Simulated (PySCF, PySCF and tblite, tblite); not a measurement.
# tert-amylamine (C5H13N): a path driven as pyramidal inversion, and NMR exchange

How fast is pyramidal inversion in tert-amylamine (C5H13N) (`CCC(C)(C)N`), and when do the exchanging lines merge?

Computed with tblite 0.8.0 (tight binding) and PySCF 2.14.0 (DFT, with response routines of our own); each step states its level. Atoms count from 0 throughout.

## 1. The starting structure

19 atoms, charge 0, multiplicity 1; geometry from: force field or distance geometry start.

Bonds of the start (Å): C0–C1 1.54, C0–H6 1.09, C0–H7 1.10, C0–H8 1.09, C1–C2 1.55, C1–H10 1.09, C1–H9 1.09, C2–C3 1.52, C2–C4 1.55, C2–N5 1.47, C3–H11 1.11, C3–H12 1.10, C3–H13 1.10, C4–H14 1.09, C4–H15 1.10, C4–H16 1.10, N5–H17 1.01, N5–H18 1.02.

## 2. GFN2-xTB relaxation, start minimum

What the job is given:

```
{"job": {"xc": "GFN2-xTB", "basis": "xTB", "kind": "relax"}, "charge": 0, "multiplicity": 1}
C      2.150900     0.080000    -0.353300
C      0.722000     0.065200    -0.930100
C     -0.401200     0.067100     0.131900
C     -0.332000    -1.134900     1.056600
C     -1.766100     0.057900    -0.592000
N     -0.333500     1.288700     0.940100
H      2.354300    -0.812100     0.231300
H      2.317500     0.965200     0.282600
H      2.874200     0.114100    -1.169600
H      0.623400    -0.831100    -1.550200
H      0.612600     0.922800    -1.591100
H     -1.191900    -1.178400     1.750500
H      0.568200    -1.124400     1.693100
H     -0.324600    -2.078800     0.491900
H     -1.877700    -0.835400    -1.208000
H     -2.604900     0.084000     0.120400
H     -1.868300     0.927600    -1.262100
H     -0.423400     2.105500     0.346700
H     -1.109200     1.326500     1.604000
```

Started as:

```
OMP_NUM_THREADS=1 python ens_run.py task.json out
```

One launch serves the whole session.

The log of the run:

```text
step      E/eV     max force
  0    -551.04858    1.039
  1    -551.08599    0.250
  2    -551.09415    0.191
  3    -551.10098    0.223
  4    -551.10831    0.218
  5    -551.11345    0.150
  6    -551.11685    0.132
  7    -551.11941    0.117
  8    -551.12131    0.108
  9    -551.12272    0.080
 10    -551.12419    0.097
 11    -551.12613    0.111
 12    -551.12835    0.123
 13    -551.13012    0.105
 14    -551.13120    0.066
 15    -551.13194    0.064
 16    -551.13253    0.053
 17    -551.13290    0.040
 18    -551.13311    0.032
 19    -551.13328    0.034
 20    -551.13350    0.046
 21    -551.13378    0.049
 22    -551.13402    0.035
 23    -551.13423    0.034
 24    -551.13448    0.038
 25    -551.13483    0.060
 26    -551.13526    0.062
 27    -551.13561    0.043
 28    -551.13584    0.038
 29    -551.13602    0.040
 30    -551.13622    0.039
 31    -551.13641    0.041
 32    -551.13655    0.028
 33    -551.13665    0.022
 34    -551.13676    0.032
 35    -551.13685    0.026
 36    -551.13691    0.019
 37    -551.13694    0.015
 38    -551.13697    0.015
 39    -551.13701    0.015
 40    -551.13705    0.014
 41    -551.13708    0.013
 42    -551.13711    0.014
 43    -551.13714    0.014
 44    -551.13717    0.012
 45    -551.13719    0.009
 46    -551.13721    0.011
 47    -551.13723    0.014
 48    -551.13725    0.012
 49    -551.13727    0.010
 50    -551.13729    0.009
 51    -551.13730    0.009
 52    -551.13731    0.009
 53    -551.13732    0.011
 54    -551.13733    0.010
 55    -551.13735    0.008
 56    -551.13736    0.007
 57    -551.13737    0.009
 58    -551.13738    0.009
 59    -551.13739    0.007
 60    -551.13740    0.007
 61    -551.13741    0.008
 62    -551.13742    0.009
 63    -551.13743    0.010
 64    -551.13744    0.010
 65    -551.13746    0.009
 66    -551.13747    0.008
 67    -551.13747    0.007
 68    -551.13748    0.007
 69    -551.13749    0.006
 70    -551.13750    0.005
 71    -551.13750    0.005
 72    -551.13750    0.005
 73    -551.13751    0.005
 74    -551.13751    0.005
 75    -551.13752    0.006
 76    -551.13753    0.006
 77    -551.13754    0.006
 78    -551.13754    0.006
 79    -551.13755    0.005
 80    -551.13755    0.004
 81    -551.13755    0.004
 82    -551.13755    0.003
```

Gain 0.089 eV; displacement 0.08 Å root mean square.

## 3. Relaxed scan, inversion

What the job is given:

```
{"job": {"xc": "GFN2-xTB", "basis": "xTB", "coordinate": [["t", [18, 2, 17, 5], 0.3333333333333333], ["t", [2, 17, 18, 5], 0.3333333333333333], ["t", [17, 18, 2, 5], 0.3333333333333333]], "kind": "drive"}, "charge": 0, "multiplicity": 1}
C      2.104527     0.079520    -0.331141
C      0.706006     0.046139    -0.935761
C     -0.418417     0.073376     0.114779
C     -0.325689    -1.128405     1.057511
C     -1.775559     0.041714    -0.612088
N     -0.254501     1.281235     0.917690
H      2.337946    -0.858640     0.164205
H      2.169470     0.883656     0.396134
H      2.844976     0.246204    -1.110334
H      0.590636    -0.846020    -1.554285
H      0.582657     0.916484    -1.585774
H     -1.201255    -1.168494     1.702612
H      0.555600    -1.040197     1.684787
H     -0.271684    -2.053990     0.490729
H     -1.887163    -0.880740    -1.176387
H     -2.592294     0.105322     0.105797
H     -1.859305     0.879355    -1.303263
H     -0.343962     2.106385     0.334079
H     -0.971793     1.326349     1.633248
```

The log of the run:

```text
point  coordinate     E/eV
  0     27.700     -551.09869
  1     19.000     -551.01517
  2      9.800     -550.93477
  3      0.300     -550.89075
  4     -9.300     -550.89736
  5    -19.000     -551.00427
  6    -27.600     -551.08311
  7    -35.300     -551.11715
```

Hardware: 1 thread of Arm Neoverse V2, shared host.

The highest point is number 3, 4.8 kcal/mol above the first.

## 4. Nudged elastic band, leg 1

Changed since step 3:

```diff
@@ -1,2 +1,2 @@
-{"job": {"xc": "GFN2-xTB", "basis": "xTB", "coordinate": [["t", [18, 2, 17, 5], 0.3333333333333333], ["t", [2, 17, 18, 5], 0.3333333333333333], ["t", [17, 18, 2, 5], 0.3333333333333333]], "kind": "drive"}, "charge": 0, "multiplicity": 1}
+{"job": {"xc": "GFN2-xTB", "basis": "xTB", "kind": "neb"}, "charge": 0, "multiplicity": 1}
 C      2.104527     0.079520    -0.331141
```

The log of the run:

```text
image   E - E0 / eV
  0       0.0000
  1       0.0479
  2       0.2468
  3       0.1001
  4       0.0550
  5       0.0283
  6       0.0191
```

Hardware: 1 thread of Arm Neoverse V2, shared host.

The highest point is number 2, 5.7 kcal/mol above the first.

## 5. Saddle search, leg 1

What the job is given:

```
{"job": {"xc": "GFN2-xTB", "basis": "xTB", "kind": "saddle"}, "charge": 0, "multiplicity": 1}
C      2.073007     0.105226    -0.308988
C      0.683941     0.056738    -0.936250
C     -0.468345     0.078372     0.091813
C     -0.367330    -1.104128     1.056414
C     -1.805703    -0.017776    -0.677983
N     -0.400639     1.292835     0.854261
H      2.307713    -0.827967     0.196126
H      2.137728     0.915876     0.413559
H      2.822327     0.270412    -1.080019
H      0.595489    -0.836925    -1.555676
H      0.560174     0.926212    -1.586855
H     -1.242827    -1.136091     1.701449
H      0.516106    -1.004845     1.680924
H     -0.307734    -2.039949     0.507333
H     -1.866308    -0.953777    -1.228141
H     -2.642966     0.031415     0.014231
H     -1.899012     0.803694    -1.384679
H     -0.214090     2.159018     0.395089
H     -0.481533     1.281661     1.847392
```

The log of the run:

```text
step      E/eV     max force
  0    -550.89075   0.0560
  1    -550.89343   0.2142
  2    -550.89279   0.0593
  3    -550.89386   0.0400
  4    -550.89462   0.1394
  5    -550.89434   0.0140
  6    -550.89477   0.0268
  7    -550.89514   0.0572
  8    -550.89495   0.0186
  9    -550.89514   0.0224
 10    -550.89532   0.0256
 11    -550.89548   0.0195
 12    -550.89570   0.0236
 13    -550.89578   0.0083
 14    -550.89578   0.0289
 15    -550.89578   0.0051
 16    -550.89579   0.0000
lowest wavenumbers (cm-1): -755.3 90.7 136.6 191.5 206.9 233.3
```

Point group C1; 1 imaginary mode, 755i cm⁻¹, carried by H18, H17, N5. Steps downhill from it reached both ends.

## 6. Shieldings, start: CAM-B3LYP/pcSseg-1

What the job is given:

```
{"job": {"kind": "nmr", "xc": "CAM-B3LYP", "basis": "pcSseg-1", "pop": false}, "charge": 0, "multiplicity": 1}
C      2.104527     0.079520    -0.331141
C      0.706006     0.046139    -0.935761
C     -0.418417     0.073376     0.114779
C     -0.325689    -1.128405     1.057511
C     -1.775559     0.041714    -0.612088
N     -0.254501     1.281235     0.917690
H      2.337946    -0.858640     0.164205
H      2.169470     0.883656     0.396134
H      2.844976     0.246204    -1.110334
H      0.590636    -0.846020    -1.554285
H      0.582657     0.916484    -1.585774
H     -1.201255    -1.168494     1.702612
H      0.555600    -1.040197     1.684787
H     -0.271684    -2.053990     0.490729
H     -1.887163    -0.880740    -1.176387
H     -2.592294     0.105322     0.105797
H     -1.859305     0.879355    -1.303263
H     -0.343962     2.106385     0.334079
H     -0.971793     1.326349     1.633248
```

The log of the run:

```text
coarse grid: 14552 points
cycle   1  E = -252.8387265067  dE =  5.877e-01  |g| = 4.462e-01  |ddm| = 3.529e+00
cycle   2  E = -252.8523974915  dE = -1.367e-02  |g| = 4.062e-01  |ddm| = 6.756e-01
cycle   3  E = -252.8881952963  dE = -3.580e-02  |g| = 4.080e-02  |ddm| = 3.218e-01
cycle   4  E = -252.8884495147  dE = -2.542e-04  |g| = 2.245e-02  |ddm| = 4.234e-02
cycle   5  E = -252.8885570072  dE = -1.075e-04  |g| = 3.231e-03  |ddm| = 1.850e-02
cycle   6  E = -252.8885593778  dE = -2.371e-06  |g| = 4.859e-04  |ddm| = 3.288e-03
final grid: 136872 points
cycle   7  E = -252.9393028728  dE = -4.247e-05  |g| = 5.374e-03  |ddm| = 2.534e-02
cycle   8  E = -252.9393038723  dE = -9.995e-07  |g| = 5.097e-03  |ddm| = 9.384e-03
cycle   9  E = -252.9393100236  dE = -6.151e-06  |g| = 3.364e-04  |ddm| = 4.249e-03
cycle  10  E = -252.9393100422  dE = -1.857e-08  |g| = 1.988e-04  |ddm| = 5.145e-04
cycle  11  E = -252.9393100511  dE = -8.902e-09  |g| = 2.668e-05  |ddm| = 1.851e-04
cycle  12  E = -252.9393100513  dE = -1.719e-10  |g| = 1.002e-05  |ddm| = 3.971e-05
converged SCF energy = -252.9393100513

GIAO shielding tensors (ppm)
atom      isotropic    diamagn.    paramagn.     s11        s22        s33       span
  0 C      174.990     244.919     -69.930    166.252    172.927    185.790     19.537
  1 C      144.665     246.996    -102.331    132.929    133.400    167.667     34.738
  2 C      133.912     242.176    -108.263    121.082    132.674    147.981     26.900
  3 C      156.297     247.010     -90.713    137.347    146.314    185.231     47.884
  4 C      145.025     246.739    -101.713    123.161    127.334    184.580     61.419
  5 N      197.796     315.677    -117.881    157.976    196.902    238.510     80.535
  6 H       30.875      30.281       0.594     25.852     29.982     36.791     10.939
  7 H       29.791      29.983      -0.191     24.351     30.435     34.588     10.238
  8 H       30.968      28.416       2.552     26.119     28.178     38.608     12.489
  9 H       30.456      32.550      -2.094     26.134     30.095     35.138      9.004
 10 H       30.631      32.896      -2.265     25.936     30.634     35.322      9.386
 11 H       30.889      31.596      -0.707     27.323     28.914     36.430      9.107
 12 H       30.289      31.463      -1.174     25.965     29.541     35.361      9.396
 13 H       30.988      31.623      -0.635     27.348     28.326     37.289      9.941
 14 H       30.498      31.199      -0.701     26.914     27.957     36.622      9.708
 15 H       30.698      31.354      -0.656     27.538     28.350     36.207      8.669
 16 H       30.772      31.446      -0.675     27.465     28.708     36.141      8.676
 17 H       31.576      33.474      -1.898     25.496     28.777     40.456     14.959
 18 H       31.200      33.196      -1.996     24.959     29.092     39.550     14.591
```

It took 22 s on 1 thread of Arm Neoverse V2, shared host; peak memory 0.86 GiB.

In short: HOMO -8.14 eV, LUMO 2.05 eV; dipole 1.24 D.

[end of part 1 of 2]
